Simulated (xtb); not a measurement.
xtb input (GFN2-xTB):

```bash
xtb mol.xyz --gfn 2 --sp --chrg 0 --uhf 1
```
mol.xyz:
```
9

C      0.86960503     1.66518517    -0.12267063
C      0.10658209     0.63012540     0.03870510
C     -0.68708286    -0.44387260     0.20689303
C     -0.34283198    -1.75679535    -0.09043260
H      1.53637185     2.01545253     0.66246752
H      0.88059896     2.23165153    -1.05148823
H     -1.67916485    -0.25344235     0.61049230
H      0.62962337    -2.00162375    -0.49338437
H     -1.04506298    -2.55989368     0.07694336
```

End of the output:

```
         :::::::::::::::::::::::::::::::::::::::::::::::::::::
         ::                     SUMMARY                     ::
         :::::::::::::::::::::::::::::::::::::::::::::::::::::
         :: total energy             -10.971094935422 Eh    ::
         :: gradient norm              0.018536568991 Eh/a0 ::
         :: HOMO-LUMO gap              3.129418483799 eV    ::
         ::.................................................::
         :: SCC energy               -11.197879747679 Eh    ::
         :: -> isotropic ES            0.002113623139 Eh    ::
         :: -> anisotropic ES          0.001598251873 Eh    ::
         :: -> anisotropic XC          0.012681777895 Eh    ::
         :: -> dispersion             -0.003776466744 Eh    ::
         :: repulsion energy           0.226784812257 Eh    ::
         :: add. restraining           0.000000000000 Eh    ::
         :: total charge              -0.000000000000 e     ::
         :::::::::::::::::::::::::::::::::::::::::::::::::::::

           -------------------------------------------------
          |                Property Printout                |
           -------------------------------------------------

    * Orbital Energies and Occupations

         #    Occupation            Energy/Eh            Energy/eV
      -------------------------------------------------------------
         1        2.0000           -0.6205669             -16.8865
         2        2.0000           -0.6029521             -16.4072
         3        2.0000           -0.5651028             -15.3772
         4        2.0000           -0.5246659             -14.2769
         5        2.0000           -0.4968503             -13.5200
         6        2.0000           -0.4927160             -13.4075
         7        2.0000           -0.4738106             -12.8930
         8        2.0000           -0.4414614             -12.0128
         9        2.0000           -0.4224838             -11.4964
        10        2.0000           -0.4018669             -10.9354
        11        1.0000           -0.3087651              -8.4019 (HOMO)
        12                         -0.1937611              -5.2725 (LUMO)
        13                         -0.1599082              -4.3513
Note: The following floating-point exceptions are signalling: IEEE_UNDERFLOW_FLAG IEEE_DENORMAL
normal termination of xtb
        14                          0.1034024               2.8137
        15                          0.1505805               4.0975
        16                          0.1865205               5.0755
        17                          0.2515621               6.8454
        18                          0.3036769               8.2635
        19                          0.4178803              11.3711
        20                          0.4680580              12.7365
        21                          0.9894961              26.9256
      -------------------------------------------------------------
                  HL-Gap            0.1150040 Eh            3.1294 eV
             Fermi-level           -0.3032896 Eh           -8.2529 eV

     #   Z          covCN         q      C6AA      α(0)
     1   6 C        2.831    -0.096    30.411     9.037
     2   6 C        1.972    -0.017    31.517     9.066
     3   6 C        2.886    -0.021    28.530     8.757
     4   6 C        2.842    -0.097    30.427     9.040
     5   1 H        0.925     0.059     2.209     2.324
     6   1 H        0.925     0.059     2.209     2.324
     7   1 H        0.925     0.047     2.356     2.400
     8   1 H        0.926     0.033     2.549     2.497
     9   1 H        0.926     0.033     2.540     2.492

 Mol. C6AA /au·bohr⁶  :        880.729799
 Mol. C8AA /au·bohr⁸  :      21017.863960
 Mol. α(0) /au        :         47.937933

Wiberg/Mayer (AO) data.
largest (>0.10) Wiberg bond orders for each atom

 ---------------------------------------------------------------------------
     #   Z sym  total        # sym  WBO       # sym  WBO       # sym  WBO
 ---------------------------------------------------------------------------
     1   6 C    3.985 --     2 C    2.029     5 H    0.929     6 H    0.929
     2   6 C    3.815 --     1 C    2.029     3 C    1.514     4 C    0.211
     3   6 C    3.991 --     2 C    1.514     4 C    1.475     7 H    0.937
     4   6 C    3.727 --     3 C    1.475     9 H    0.983     8 H    0.982
                             2 C    0.211
     5   1 H    0.995 --     1 C    0.929
     6   1 H    0.995 --     1 C    0.929
     7   1 H    0.998 --     3 C    0.937
     8   1 H    0.999 --     4 C    0.982
     9   1 H    0.999 --     4 C    0.983
 ---------------------------------------------------------------------------

Topologies differ in total number of bonds
Writing topology from bond orders to xtbtopo.mol

molecular dipole:
                 x           y           z       tot (Debye)
 q only:        0.022       0.183       0.015
   full:        0.023       0.205       0.017       0.526
molecular quadrupole (traceless):
                xx          xy          yy          xz          yz          zz
 q only:        0.219       0.867       0.415      -0.244      -0.191      -0.634
  q+dip:        0.667       2.696       1.656      -0.914      -0.493      -2.323
   full:        0.481       1.530       0.707      -0.503      -0.328      -1.187

           -------------------------------------------------
          | TOTAL ENERGY              -10.971094935422 Eh   |
          | GRADIENT NORM               0.018536568991 Eh/α |
          | HOMO-LUMO GAP               3.129418483799 eV   |
           -------------------------------------------------

------------------------------------------------------------------------
------------------------------------------------------------------------
 total:
 SCF:
```
